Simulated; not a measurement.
I need a rigid torsion scan of C₂H₃NO, SMILES OC1C=N1. Use the program's Python interface. Settings (for the species named): B3LYP, cc-pVDZ basis, multiplicity 1.

```yaml
atoms:
  - { symbol: O, position_ang: [-0.3588, 1.1409, -0.7155] }
  - { symbol: C, position_ang: [-0.0739, 0.3339, 0.3666] }
  - { symbol: C, position_ang: [0.6038, -0.8524, 0.0527] }
  - { symbol: N, position_ang: [-0.5112, -1.0671, 0.1674] }
  - { symbol: H, position_ang: [-1.1847, 0.8022, -1.1929] }
  - { symbol: H, position_ang: [-0.1110, 0.7209, 1.3823] }
  - { symbol: H, position_ang: [1.6969, -1.1464, -0.1063] }
```

`torsion_c2h3no.py`
```python
"""Energy of C2H3NO as one group turns about a bond."""

import dft
from ase import Atoms

atoms = Atoms(["O", "C", "C", "N", "H", "H", "H"], positions=[
    (-0.3588, 1.1409, -0.7155),
    (-0.0739, 0.3339, 0.3666),
    (0.6038, -0.8524, 0.0527),
    (-0.5112, -1.0671, 0.1674),
    (-1.1847, 0.8022, -1.1929),
    (-0.111, 0.7209, 1.3823),
    (1.6969, -1.1464, -0.1063),
])

# relax first, so that the scan starts from a minimum
first = (
    dft.Crystal.molecule_from_ase(atoms).calculation()
    .basis(gaussian="cc-pVDZ")
    .functional("b3lyp")
    .relax(force_tolerance=0.02, max_steps=80)
)
atoms.positions = first.run(threads=1).report["positions_ang"]

start = atoms.get_dihedral(2, 1, 0, 4)
energies = {}
for turn in range(0, 360, 30):
    turned = atoms.copy()
    turned.set_dihedral(2, 1, 0, 4, start + turn, indices=[0, 4])
    base = dft.Crystal.molecule_from_ase(turned).calculation().basis(gaussian="cc-pVDZ").functional("b3lyp")
    energies[round((start + turn) % 360)] = base.run(threads=1).report["free_energy_ev"]
floor = min(energies.values())
print("dihedral C2-C1-O0-H4 (deg)   E - E(min) (kcal/mol)")
for angle, e in sorted(energies.items()):
    print(f"{angle:8d} {23.060548 * (e - floor):14.3f}  " + "#" * int(30 * (e - floor) / max(max(energies.values()) - floor, 1e-9)))
```

Running `python torsion_c2h3no.py` prints:
```text
dihedral C2-C1-O0-H4 (deg)   E - E(min) (kcal/mol)
      27          1.654  ##############
      57          1.771  ###############
      87          1.567  #############
     117          0.625  #####
     147          0.000
     177          0.721  ######
     207          2.217  ##################
     237          3.252  ###########################
     267          3.513  ##############################
     297          3.315  ############################
     327          2.817  ########################
     357          2.083  #################
```

Caveats:
- The scan is rigid and the energies are electronic, in a modest basis. With rigid groups the curve can differ much from the relaxed path, the start wasn't checked as a minimum of this torsion, and equivalent turns needn't return to the same energy.
- b3lyp holds the VWN-RPA fit, as in Gaussian; the form of ORCA and Turbomole is b3lyp5.
- Hardware and time: 54 s on 1 thread of Arm Neoverse V2, with other jobs on the host, peak memory 0.21 GiB.
